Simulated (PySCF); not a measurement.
Species: C2F2N (doublet state).
Numbering: `[N:1]#[C:2][C:3]([F:4])[F:5]`

Geometry (GFN2-xTB, Å), atoms numbered from 1 in this order:
```xyz
5
C2F2N angstrom
N      2.0404   -0.0297    0.0733
C      0.8825   -0.0119    0.0283
C     -0.4824    0.0081   -0.0208
F     -1.2022    1.1131   -0.0142
F     -1.2296   -1.0768   -0.0837
```

Computed, not measured: PySCF 2.14.0, UKS B3LYP, pcH-1 on C F N, non-relativistic, mean-field spin-orbit, GIAO. Isolated species at its GFN2-xTB geometry, gas phase. Couplings are sensitive to structure, and on GFN2-xTB geometries they can be far from those on DFT ones.

What is the g tensor, term by term?

```csv
Δg (ppm),1,2,3
relativistic mass correction,-260,-260,-260
gauge correction,-7,54,54
orbital Zeeman/spin–orbit,-99,2079,3498
total,-366,1872,3292
```

So g = 2.00195, 2.00419, 2.00561 and g_iso = 2.00392; the tensor is rhombic: the two nearest values differ by 39 % of g3 − g1. Axes: g1 is normal to the molecular plane and g2 points within 1° of the C2–C3 bond.

Average each term over the three axes. Which is largest in size?

The orbital-Zeeman/spin–orbit term 1826, the mass correction -260 and the gauge correction 34 ppm, for a total of 1599 ppm. The orbital-Zeeman/spin–orbit term is the largest in size. The mass correction is the same along every axis, so the anisotropy comes from the other two: their spans along these axes are 61 (gauge) and 3597 ppm (orbital Zeeman/spin–orbit).

What are the electron Larmor frequencies g μB B/h along the three axes at 330 mT?

9.2465, 9.2569, 9.2634 GHz for g1, g2 and g3, a range of 16.9 MHz.

What effective moment and Curie constant follow for a powder?

With the mean of g² = 4.0157 and S(S+1) = 0.75: μ_eff = √(⟨g²⟩S(S+1)) = 1.735 μB and χT = 0.12505·⟨g²⟩·S(S+1) = 0.377 cm³ K/mol (cgs; spin-Hamiltonian part alone).

In a frozen sample, at which fields do the three g values resonate at 9.5, 34, 94 and 263 GHz (hyperfine left aside), and which band first spreads them over more than twice a line width of 0.3 mT?

```
band    GHz  B(g3) mT  B(g2) mT  B(g1) mT  spread mT
   X    9.5    338.43    338.67    339.05       0.62
   Q   34.0   1211.21   1212.07   1213.43       2.21
   W   94.0   3348.65   3351.02   3354.77       6.12
   J  263.0   9369.09   9375.73   9386.21      17.12
```

The spread grows in proportion to the frequency. X band is the first where it exceeds 0.6 mT.

The largest Mulliken spin populations are on C3 (+0.67), N1 (+0.40) and C2 (-0.19). The angles at C3 add up to 360.0°, so it is planar.

The HOMO–LUMO gaps are 5.62 eV among the α and 7.02 eV among the β orbitals.

Timing: the PySCF run behind this (5 atoms in its input) took 51 s (wall time) on one thread of Intel Xeon at 2.5 GHz, with a peak memory of 0.44 GiB. The host was shared with other jobs, which can slow a run.
